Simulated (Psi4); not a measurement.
# One shape, several levels: C2H2NO (SMILES C=N[C]=O)

Aim: a comparison of 3 runs (U-wB97X/def2-SVPD, UCAM-B3LYP/def2-SVPD, UM06-2X/def2-SVPD) of C2H2NO. 

Program for the calculation: Psi4 1.11.

3 further runs of the same task are left out: 3 that didn't finish.

### Step 1. The molecule

C2H2NO: 6 atoms, total charge 0, spin state doublet. As SMILES, `C=N[C]=O`. The C1–H5 distance was set to 1.936 Å, away from the relaxed value. At this shape a bond of the SMILES string is far longer than usual.

Bond lengths: C1–N2 1.319 Å, N2–C3 1.199 Å, C3–O4 1.165 Å, C1–H6 1.072 Å. Angles: C1–N2–C3 151.0°, N2–C3–O4 169.6°, N2–C1–H6 117.0°.

### Step 2. A single-point energy at U-wB97X/def2-SVPD (run 1)

job.in reads:

```
memory 1.6 GB

molecule mol {
  0 2
  C     -0.058481     0.710447     0.883875
  N      0.409749    -0.511103     1.048655
  C      0.696339    -1.591483     0.615035
  O      1.033899    -2.684303     0.391475
  H     -0.657980     1.339070    -0.845860
  H     -0.091281     1.340407     1.750745
  symmetry c1
}

set basis def2-SVPD
set reference uks
set puream true
set e_convergence 1e-09
set d_convergence 1e-08
set scf_type pk
set dft_radial_points 99
set dft_spherical_points 590
set maxiter 200

e, wfn = energy('wb97x', return_wfn=True)
```

Run with:

```sh
psi4 -n 1 job.in job.out
```

job.out:

```text
[...]
  Running in c1 symmetry.
[...]
  Nuclear repulsion =   96.330293785402986
[...]
  Multiplicity = 2
[...]
  Nalpha       = 15
  Nbeta        = 14
[...]
    Number of basis functions: 99
[...]
   @UKS iter   1:  -206.85116931752728   -6.25232e-01   5.55985e-03 ADIIS/DIIS
[...]
   @UKS iter  20:  -206.99895927001575   -5.17275e-12   3.57746e-09 DIIS
[...]
   @S^2 Observed:                9.370541730E-01
[...]
    Orbital Energies [Eh]
    ---------------------
    Alpha Occupied:
       1A    -19.276048     2A    -14.475954     3A    -10.435363
       4A    -10.375606     5A     -1.247315     6A     -1.122289
       7A     -0.898003     8A     -0.657358     9A     -0.635739
      10A     -0.622858    11A     -0.608994    12A     -0.514865
      13A     -0.498961    14A     -0.380596    15A     -0.306460
    Alpha Virtual:
      16A     -0.015258    17A      0.081911    18A      0.127467
      19A      0.136688    20A      0.146293    21A      0.169926
      22A      0.175765    23A      0.180430    24A      0.207066
      25A      0.239350    26A      0.242028    27A      0.261272
[...]
  @UKS Final Energy:  -206.99895927001575
   => Energetics <=
    Nuclear Repulsion Energy =             96.3302937854029864
    One-Electron Energy =                -470.4075226842016946
    Two-Electron Energy =                 185.9874279763521656
    DFT Exchange-Correlation Energy =     -18.9091583475692175
    Empirical Dispersion Energy =           0.0000000000000000
    VV10 Nonlocal Energy =                  0.0000000000000000
    Total Energy =                       -206.9989592700157459
[...]
 Multipole Moments:
 ------------------------------------------------------------------------------------
     Multipole            Electronic (a.u.)      Nuclear  (a.u.)        Total (a.u.)
 ------------------------------------------------------------------------------------
 L = 1.  Multiply by 2.5417464519 to convert [e a0] to [Debye]
 Dipole X            :          1.5002212           -1.6761613           -0.1759400
 Dipole Y            :         -3.8561145            4.4427109            0.5865964
 Dipole Z            :          0.6318307           -0.4879386            0.1438921
 Magnitude           :                                                    0.6290907
[...]
```

It took 33 s on 1 thread of AMD EPYC 9R45 (Zen 5), shared host; peak memory 0.79 GiB.

### Step 3. The energy at UCAM-B3LYP/def2-SVPD (run 2)

input.json reads:

```json
{
  "schema_name": "qcschema_input",
  "schema_version": 1,
  "molecule": {
    "schema_name": "qcschema_molecule",
    "schema_version": 2,
    "symbols": ["C", "N", "C", "O", "H", "H"],
    "geometry": [-0.11051307, 1.34255026, 1.67028168, 0.77431339, -0.96584469, 1.98167075, 1.31589, -3.007467, 1.16224771, 1.95378595, -5.07259751, 0.73978053, -1.243402, 2.53047556, -1.59844374, -0.17249609, 2.53300213, 3.30842856],
    "molecular_charge": 0,
    "molecular_multiplicity": 2,
    "fix_symmetry": "c1",
    "fix_com": true,
    "fix_orientation": true
  },
  "driver": "energy",
  "model": {
    "method": "cam-b3lyp",
    "basis": "def2-SVPD"
  },
  "keywords": {
    "reference": "uks",
    "puream": true,
    "e_convergence": 1e-09,
    "d_convergence": 1e-08,
    "scf_type": "pk",
    "dft_radial_points": 99,
    "dft_spherical_points": 590,
    "maxiter": 200,
    "scf_properties": ["LOWDIN_CHARGES", "QUADRUPOLE", "DIPOLE"]
  }
}
```

Run with:

```sh
psi4 --qcschema input.json -n 1 --memory 1600MB
```

stdout:

```text
[...]
  Running in c1 symmetry.
[...]
  Nuclear repulsion =   96.330293733807224
[...]
  Multiplicity = 2
[...]
  Nalpha       = 15
  Nbeta        = 14
[...]
    Number of basis functions: 99
[...]
   @UKS iter   1:  -206.77776128576591   -4.49693e-01   6.30551e-03 DIIS/ADIIS
[...]
   @UKS iter  19:  -206.97160701649057   -5.32623e-11   8.58477e-09 DIIS
[...]
   @S^2 Observed:                9.501599446E-01
[...]
    Orbital Energies [Eh]
    ---------------------
    Alpha Occupied:
       1A    -19.283472     2A    -14.473329     3A    -10.426890
       4A    -10.363945     5A     -1.203285     6A     -1.076544
       7A     -0.852587     8A     -0.613695     9A     -0.595070
      10A     -0.580445    11A     -0.566561    12A     -0.473573
      13A     -0.458575    14A     -0.343965    15A     -0.271614
    Alpha Virtual:
      16A     -0.046055    17A      0.036853    18A      0.082633
      19A      0.093290    20A      0.103823    21A      0.124239
      22A      0.128192    23A      0.135114    24A      0.162393
      25A      0.192917    26A      0.205205    27A      0.217694
[...]
  @UKS Final Energy:  -206.97160701649057
   => Energetics <=
    Nuclear Repulsion Energy =             96.3302937338072240
    One-Electron Energy =                -470.4432684770930564
    Two-Electron Energy =                 186.7552168044574330
    DFT Exchange-Correlation Energy =     -19.6138490776621985
    Empirical Dispersion Energy =           0.0000000000000000
    VV10 Nonlocal Energy =                  0.0000000000000000
    Total Energy =                       -206.9716070164905659
[...]
 Multipole Moments:
 ------------------------------------------------------------------------------------
     Multipole            Electronic (a.u.)      Nuclear  (a.u.)        Total (a.u.)
 ------------------------------------------------------------------------------------
 L = 1.  Multiply by 2.5417464519 to convert [e a0] to [Debye]
 Dipole X            :        -27.0464890           26.8668448           -0.1796442
 Dipole Y            :         52.8624953          -52.2677157            0.5947796
 Dipole Z            :        -38.3549814           38.4951007            0.1401193
 Magnitude           :                                                    0.6369209
 L = 2.  Multiply by 1.3450342976 to convert [e a0^2] to [Debye ang]
 Quadrupole XX       :        -65.0179274           46.7736461          -18.2442812
 Quadrupole XY       :        114.2021436         -112.7397452            1.4623983
[...]
```

The result, in JSON:

```text
{
 "driver": "energy",
 "model": {
  "method": "cam-b3lyp",
  "basis": "def2-SVPD"
 },
 "success": true,
 "return_result": -206.97160701649057,
 "properties": {
  "calcinfo_nbasis": 99,
  "calcinfo_nmo": 99,
  "calcinfo_nalpha": 15,
  "calcinfo_nbeta": 14,
  "calcinfo_natom": 6,
  "nuclear_repulsion_energy": 96.33029373380722,
  "return_energy": -206.97160701649057,
  "scf_one_electron_energy": -470.44326847709306,
  "scf_two_electron_energy": 186.75521680445743,
  "scf_xc_energy": -19.6138490776622,
  "scf_dipole_moment": [-0.17964421102558248, 0.594779645521669, 0.14011928569700416],
  "scf_total_energy": -206.97160701649057,
  "scf_iterations": 19
 }
}
```

It took 35 s on 1 thread of AMD EPYC 9R45 (Zen 5), shared host; peak memory 0.79 GiB.

### Step 4. The energy at UM06-2X/def2-SVPD (run 3)

Changes to job.in since step 2:

```diff
@@ -1,2 +1,2 @@
-memory 1.6 GB
+memory 1600 mb
 
@@ -10,3 +10,6 @@
   H     -0.091281     1.340407     1.750745
+  units angstrom
   symmetry c1
+  no_reorient
+  no_com
 }
@@ -23,2 +26,3 @@
 
-e, wfn = energy('wb97x', return_wfn=True)
+energy_value, wavefunction = energy('m06-2x', return_wfn=True)
+oeprop(wavefunction, 'DIPOLE', 'WIBERG_LOWDIN_INDICES', 'MULLIKEN_CHARGES')
```

Run with:

```sh
psi4 -i job.in -o job.out -n 1
```

job.out:

```text
[...]
  Running in c1 symmetry.
[...]
  Nuclear repulsion =   96.330293785402986
[...]
  Multiplicity = 2
[...]
  Nalpha       = 15
  Nbeta        = 14
[...]
    Number of basis functions: 99
[...]
   @UKS iter   1:  -206.79987156764483   -4.15560e-01   5.74391e-03 DIIS/ADIIS
[...]
   @UKS iter  18:  -206.96819781271276   -2.30216e-12   8.00467e-09 DIIS
[...]
   @S^2 Observed:                9.501059744E-01
[...]
  @UKS Final Energy:  -206.96819781271276
   => Energetics <=
    Nuclear Repulsion Energy =             96.3302937854029864
    One-Electron Energy =                -470.3493454375492320
    Two-Electron Energy =                 179.9538646429623157
    DFT Exchange-Correlation Energy =     -12.9030108035288489
    Empirical Dispersion Energy =           0.0000000000000000
    VV10 Nonlocal Energy =                  0.0000000000000000
    Total Energy =                       -206.9681978127127593
[...]
 Multipole Moments:
 ------------------------------------------------------------------------------------
     Multipole            Electronic (a.u.)      Nuclear  (a.u.)        Total (a.u.)
 ------------------------------------------------------------------------------------
 L = 1.  Multiply by 2.5417464519 to convert [e a0] to [Debye]
 Dipole X            :        -27.0517443           26.8668448           -0.1848995
 Dipole Y            :         52.8810928          -52.2677157            0.6133771
 Dipole Z            :        -38.3488191           38.4951007            0.1462816
 Magnitude           :                                                    0.6571283
[...]
  Mulliken Charges: (a.u.)
   Center  Symbol    Alpha    Beta     Spin     Total
       1     C     3.47950  2.31006  1.16943  0.21044
       2     N     3.41677  3.45361 -0.03684  0.12962
       3     C     3.01179  2.85210  0.15969  0.13611
       4     O     4.26687  4.12722  0.13965 -0.39410
       5     H     0.17814  0.60447 -0.42633  0.21739
       6     H     0.64693  0.65255 -0.00561 -0.29948
   Total alpha = 15.00000, Total beta = 14.00000, Total charge =  0.00000
  Wiberg Bond Indices using Orthogonal Lowdin Orbitals:
[...]
```

Run time: 64 s. Hardware: 1 thread of AMD EPYC 9R45 (Zen 5), shared host; peak memory 0.77 GiB.

### Step 5. The series

```csv
run,level,energy (Eh),dipole moment (D),HOMO energy (eV),LUMO energy (eV),wall time
1,U-wB97X/def2-SVPD,-206.998959,1.60,-8.34,-0.42,33 s
2,UCAM-B3LYP/def2-SVPD,-206.971607,1.62,-7.39,-1.26,35 s
3,UM06-2X/def2-SVPD,-206.968198,1.67,-7.12,-1.62,64 s
```

### Step 6. Summary of results

| quantity | value |
| --- | --- |
| run 3: total energy | -206.96820 Eh |
| run 3: dipole moment | 1.67 D |
| run 3: HOMO energy (highest over α and β) | -7.12 eV |
| run 3: LUMO energy (lowest over α and β) | -1.62 eV |
| run 3: ⟨S²⟩ | 0.950 |

What this shows: The dipole moment (its size) runs from 1.60 D (U-wB97X/def2-SVPD) to 1.67 D (UM06-2X/def2-SVPD). Totals of different functionals can't be ranked against each other. Spin contamination of the reference: run 2 ⟨S²⟩ = 0.95, run 3 ⟨S²⟩ = 0.95, run 1 ⟨S²⟩ = 0.94. All runs together took 2.2 min, the longest 64 s.
